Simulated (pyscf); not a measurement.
Thermochemistry of product channels of `[OH][Hf]([OH])([OH])[Cl]` + `[H]` [doublet] on the doublet surface, in eV, from ωB97M-D3(BJ)/def2-TZVP energies (ideal gas, 1 atm, RRHO with modes under 100 cm⁻¹ raised to 100, one conformer, R ln 2 for rigid chiral ones). Structures and frequencies: ωB97X-D3(BJ)/def2-SVP in PySCF.

| products | ΔE | ΔH(298 K) | ΔG(298 K) | ΔG(900 K) |
|---|---|---|---|---|
| `[OH]` [doublet] + `[O]=[Hf]([OH])[Cl]` + `[H][H]` | ? | +4.04 | +3.60 | ? |
| `[OH][Hf]([OH])[OH]` [doublet] + `[ClH]` | +0.72 | +0.85 | +0.75 | +0.62 |
| `[OH]` [doublet] + `[OH][HfH]([OH])[Cl]` | +2.14 | +2.18 | +2.07 | +1.92 |

Fill in the missing entries.


- `[OH]` [doublet] + `[O]=[Hf]([OH])[Cl]` + `[H][H]`, ΔE: +4.13
- `[OH]` [doublet] + `[O]=[Hf]([OH])[Cl]` + `[H][H]`, ΔG(900 K): +2.78

These are energies of the channels, which say nothing of barriers. Left out: orbital degeneracy and the spin-orbit lowering of OH. Open-shell species with a d-block atom are single-reference here; other states, and whether the spin sits on metal or ligand, were not checked. Elements past Kr carry the def2 core potentials, without spin-orbit coupling.
